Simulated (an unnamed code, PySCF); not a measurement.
Stretching the Si1–Si2 bond in Si2H6 (SMILES [SiH3][SiH3]) (multiplicity 1 held, fragments rigid). Energies count from the point at 2.344 Å.
Geometry at that point (charge 0, multiplicity 1):
```xyz
8

Si    -1.1682     0.0953    -0.0150
Si     1.1682    -0.0953     0.0150
H     -1.7482    -0.8430    -1.0066
H     -1.5671     1.4766    -0.3797
H     -1.7275    -0.2222     1.3216
H      1.5671    -1.4766     0.3797
H      1.7482     0.8430     1.0066
H      1.7275     0.2222    -1.3216
```

Unrestricted levels (U-) break spin symmetry where that is lower. Active spaces are followed from a long bond inwards. Curves can end on different states.

Correlated levels freeze the cores. Rows in 3-21G carry no dispersion term and start afresh at each structure.

Codes used: the unnamed code with Gaussian orbitals; PySCF for 3-21G rows. Values without a source in brackets are computed.

Energies in eV.

```csv
R (Å),R-HF/3-21G,U-HF/cc-pV(T+d)Z,U-SCS-MP2/cc-pV(T+d)Z,"FIC-MRCISD+Q on CASSCF(2,2)/cc-pV(T+d)Z"
1.875,2.51,2.49,2.32,2.29
2.110,0.50,0.49,0.44,0.43
2.344,0.00,0.00,0.00,0.00
2.579,0.14,0.20,0.22,0.22
2.813,[?],0.70,0.71,0.70
3.165,1.32,1.61,1.71,1.52
3.516,2.15,2.15,2.73,2.22
4.103,[?],2.42,3.23,2.95
4.689,4.38,2.48,3.34,3.23
5.392,[?],2.49,3.37,3.32
6.330,5.87,2.49,3.38,3.34
7.502,6.26,2.50,3.39,3.34
```

Problem. Complete the blanks.

Solution. 
- 2.813, R-HF/3-21G: 0.54
- 5.392, R-HF/3-21G: 5.21
- 4.103, R-HF/3-21G: 3.40

Doubts at one or more of the structures used: a restricted determinant that unrestricted orbitals would lower (R-HF/3-21G); a spin-contaminated determinant (U-HF/cc-pV(T+d)Z, U-SCS-MP2/cc-pV(T+d)Z).
